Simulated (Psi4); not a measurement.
# H2SO2 (SMILES O=[SH2]=O) at wB97M-V/def2-SVP (sweep point 2)

What is the vertical singlet–triplet gap of H2SO2 at wB97M-V/def2-SVP (sweep point 2)? 

Program for the calculation: Psi4 1.11.

## 1. The structure to begin with

H2SO2: 5 atoms, total charge 0, spin state singlet. SMILES: `O=[SH2]=O`. The shape is that of a GFN2-xTB optimisation.

Bond lengths: O1–S2 1.425 Å, S2–O3 1.425 Å, S2–H4 1.399 Å, S2–H5 1.399 Å. Angles: O1–S2–O3 121.4°, O1–S2–H4 107.9°, O1–S2–H5 107.9°, O3–S2–H4 107.9°, O3–S2–H5 107.9°, H4–S2–H5 102.1°.

## 2. The energy at wB97M-V/def2-SVP (sweep point 2)

File run.py:

```python
import psi4

psi4.set_memory('1600 MB')
psi4.set_num_threads(1)
psi4.set_output_file('psi4.out', False)

geom = psi4.geometry("""
0 1
O     -0.986390     0.275820     1.043450
S      0.013430    -0.014140     0.070290
O      1.269430    -0.576280     0.440760
H     -0.558620    -0.842170    -0.901330
H      0.262150     1.156770    -0.653170
symmetry c1
""")

psi4.set_options({
    'basis': 'def2-SVP',
    'puream': True,
    'scf_type': 'pk',
    'dft_radial_points': 99,
    'dft_spherical_points': 590,
})

E, wfn = psi4.energy('wb97m-v', return_wfn=True)
print(f'wb97m-v energy: {E:.10f} Eh')
```

Launch:

```bash
$ python run.py
```

psi4.out:

```text
[...]
  Running in c1 symmetry.
[...]
  Nuclear repulsion =  128.453435721943805
[...]
  Multiplicity = 1
[...]
  Nalpha       = 17
  Nbeta        = 17
[...]
    Number of basis functions: 56
[...]
   @RKS iter   1:  -549.13042170755978    5.67251e-01   1.46144e-02 DIIS/ADIIS
[...]
   @RKS iter   8:  -549.41127879583280   -4.02949e-08   5.78477e-07 DIIS
[...]
    Orbital Energies [Eh]
    ---------------------
    Doubly Occupied:
       1A    -89.400628     2A    -19.341059     3A    -19.341029
       4A     -8.325636     5A     -6.240267     6A     -6.239934
       7A     -6.239863     8A     -1.257785     9A     -1.144913
      10A     -0.818664    11A     -0.676596    12A     -0.610584
      13A     -0.563460    14A     -0.455606    15A     -0.448379
      16A     -0.428691    17A     -0.413729
[...]
  @RKS Final Energy:  -549.41127879583280
   => Energetics <=
    Nuclear Repulsion Energy =            128.4534357219438050
    One-Electron Energy =               -1011.3200555795610853
    Two-Electron Energy =                 366.1283026871050765
    DFT Exchange-Correlation Energy =     -32.8124615109052371
    Empirical Dispersion Energy =           0.0000000000000000
    VV10 Nonlocal Energy =                  0.1394998855845541
    Total Energy =                       -549.4112787958327999
[...]
 Multipole Moments:
 ------------------------------------------------------------------------------------
     Multipole            Electronic (a.u.)      Nuclear  (a.u.)        Total (a.u.)
 ------------------------------------------------------------------------------------
 L = 1.  Multiply by 2.5417464519 to convert [e a0] to [Debye]
 Dipole X            :          0.1603437           -0.4111230           -0.2507793
 Dipole Y            :         -0.1696250            0.4362153            0.2665903
 Dipole Z            :          0.8402798           -2.1556109           -1.3153310
 Magnitude           :                                                    1.3653045
[...]
```

The script printed:

```text
wb97m-v energy: -549.4112787958 Eh
```

It took 63 s on 1 thread of Intel Xeon Platinum 8375C at 2.90GHz (Ice Lake), shared host; peak memory 1.3 GiB.

## 3. The triplet, same level

File h2o2s.py:

```python
import psi4

psi4.set_memory('1600 MB')
psi4.set_num_threads(1)
psi4.core.set_output_file('h2o2s.out', False)

mol = psi4.geometry("""
0 3
O     -0.986390     0.275820     1.043450
S      0.013430    -0.014140     0.070290
O      1.269430    -0.576280     0.440760
H     -0.558620    -0.842170    -0.901330
H      0.262150     1.156770    -0.653170
units angstrom
symmetry c1
""")

options = {'basis': 'def2-SVP', 'reference': 'uks', 'puream': True, 'scf_type': 'pk', 'dft_radial_points': 99, 'dft_spherical_points': 590, 'maxiter': 150}
psi4.set_options(options)

result, w = psi4.energy("WB97M-V", molecule=mol, return_wfn=True)
print('E =', round(result, 9))
for k, v in sorted(psi4.core.scalar_variables().items()):
    print(f'{k:45s} {v:18.10f}')
```

Launch:

```bash
$ python h2o2s.py
```

h2o2s.out:

```text
[...]
  Running in c1 symmetry.
[...]
  Nuclear repulsion =  128.453435721943805
[...]
  Multiplicity = 3
[...]
  Nalpha       = 18
  Nbeta        = 16
[...]
    Number of basis functions: 56
[...]
   @UKS iter   1:  -548.99350130879895    7.04171e-01   1.12848e-02 ADIIS/DIIS
[...]
   @UKS iter  11:  -549.16313295031364   -2.95778e-08   3.59993e-07 DIIS
[...]
   @S^2 Observed:                2.008244043E+00
[...]
    Orbital Energies [Eh]
    ---------------------
    Alpha Occupied:
       1A    -89.379251     2A    -19.420680     3A    -19.420648
       4A     -8.322700     5A     -6.235893     6A     -6.235548
       7A     -6.233994     8A     -1.320424     9A     -1.215095
      10A     -0.862355    11A     -0.725853    12A     -0.670471
      13A     -0.628138    14A     -0.532803    15A     -0.522561
      16A     -0.496074    17A     -0.485960    18A     -0.175224
    Alpha Virtual:
      19A      0.078669    20A      0.120182    21A      0.145592
      22A      0.380230    23A      0.431676    24A      0.483925
      25A      0.590207    26A      0.636350    27A      0.688793
[...]
  @UKS Final Energy:  -549.16313295031364
   => Energetics <=
    Nuclear Repulsion Energy =            128.4534357219438050
    One-Electron Energy =               -1009.9331766221075668
    Two-Electron Energy =                 364.9448603627022294
    DFT Exchange-Correlation Energy =     -32.7674042726747672
    Empirical Dispersion Energy =           0.0000000000000000
    VV10 Nonlocal Energy =                  0.1391518598226672
    Total Energy =                       -549.1631329503136385
[...]
 Multipole Moments:
 ------------------------------------------------------------------------------------
     Multipole            Electronic (a.u.)      Nuclear  (a.u.)        Total (a.u.)
 ------------------------------------------------------------------------------------
 L = 1.  Multiply by 2.5417464519 to convert [e a0] to [Debye]
 Dipole X            :          0.3671683           -0.4111230           -0.0439548
 Dipole Y            :         -0.3874571            0.4362153            0.0487582
 Dipole Z            :          1.9220702           -2.1556109           -0.2335407
 Magnitude           :                                                    0.2425915
[...]
```

Standard output:

```text
E = -549.16313295
CURRENT ENERGY                                   -549.1631329503
CURRENT REFERENCE ENERGY                         -549.1631329503
DD SOLVATION ENERGY                                 0.0000000000
DFT FUNCTIONAL TOTAL ENERGY                      -549.1631329503
DFT TOTAL ENERGY                                 -549.1631329503
DFT VV10 ENERGY                                     0.1391518598
DFT XC ENERGY                                     -32.7674042727
GRID ELECTRONS ALPHA                               17.9999996878
GRID ELECTRONS BETA                                15.9999997115
GRID ELECTRONS TOTAL                               33.9999993993
NUCLEAR REPULSION ENERGY                          128.4534357219
ONE-ELECTRON ENERGY                             -1009.9331766221
PCM POLARIZATION ENERGY                             0.0000000000
PE ENERGY                                           0.0000000000
SCF ITERATION ENERGY                             -549.1631329503
SCF ITERATIONS                                     11.0000000000
SCF TOTAL ENERGY                                 -549.1631329503
TWO-ELECTRON ENERGY                               364.9448603627
XC GRID RADIAL POINTS                              99.0000000000
XC GRID SPHERICAL POINTS                          590.0000000000
XC GRID TOTAL POINTS                           276607.0000000000
```

Run time: 72 s. Hardware: 1 thread of Intel Xeon Platinum 8375C at 2.90GHz (Ice Lake), shared host; peak memory 1.3 GiB.

## 4. What came out

At wB97M-V/def2-SVP (sweep point 2):

```
                                        quantity          value
                           singlet: total energy  -549.41128 Eh
                          singlet: dipole moment         3.47 D
                            singlet: HOMO energy      -11.26 eV
                            singlet: LUMO energy        1.70 eV
                          singlet: HOMO–LUMO gap       12.96 eV
                           triplet: total energy  -549.16313 Eh
                          triplet: dipole moment         0.62 D
     triplet: HOMO energy (highest over α and β)       -4.77 eV
                                   triplet: ⟨S²⟩          2.008
vertical energy of the triplet above the singlet       6.752 eV
```

In words: At this shape the triplet lies 6.75 eV (156 kcal/mol) above the singlet.
